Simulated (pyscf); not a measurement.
HO–PH–OH + silylene (SiH₂) [singlet] -> HO–PH–O–SiH: [singlet] + hydrogen (H₂), a four-centre exchange (singlet surface; H–O, H–Si broken, O–Si, H–H formed). Single points on ωB97X-D3(BJ)/def2-SVP structures (PySCF, gas phase). Energies in kcal/mol from the separated reactants.

Small-basis levels: PySCF, no dispersion term, spherical d functions. AM1 to PM7: differences of heats of formation from MOPAC, which are fitted to 298 K values and so differ in kind from electronic energies by zero-point and thermal terms. Cost: rough CPU time at the saddle relative to B3LYP/6-31G*, from one job on a shared machine.

```csv
level,barrier,reaction energy,cost
HF/STO-3G,22.4,-25.6,0.04
MP2/6-31G*,3.9,-35.0,0.1
B3LYP/3-21G,-8.4,-39.5,0.7
AM1,21.8,-24.8,–
PM3,-17.0,-67.2,–
PM6,-37.0,-81.9,–
PM7,26.9,-31.7,–
ωB97M-D3(BJ)/def2-TZVP,0.9,-29.9,–
```

Against the last row the barrier runs from -37.9 (PM6) to +26.0 kcal/mol (PM7). At B3LYP/3-21G, PM3, PM6 this geometry lies under one side, so the entry may be no barrier of that level: it is a single point on another level's saddle. ωB97M-D3(BJ)/def2-TZVP has limits of its own. On the reactant side the descent ends in an adduct with a O–Si contact, 21.6 kcal/mol under the separated species and 20.8 kcal/mol under the saddle at ωB97X-D3(BJ)/def2-TZVP. What is counted as formed (O–Si) is already present as a longer contact in the reactant adduct; forming that adduct is a step of its own. The same reactants have a lower exit, to HO–P(OH)–SiH₃ (barrier -5.4 kcal/mol at ωB97M-D3(BJ)/def2-TZVP, against +0.9 kcal/mol here). One saddle was located; it need not be the lowest between these sides.
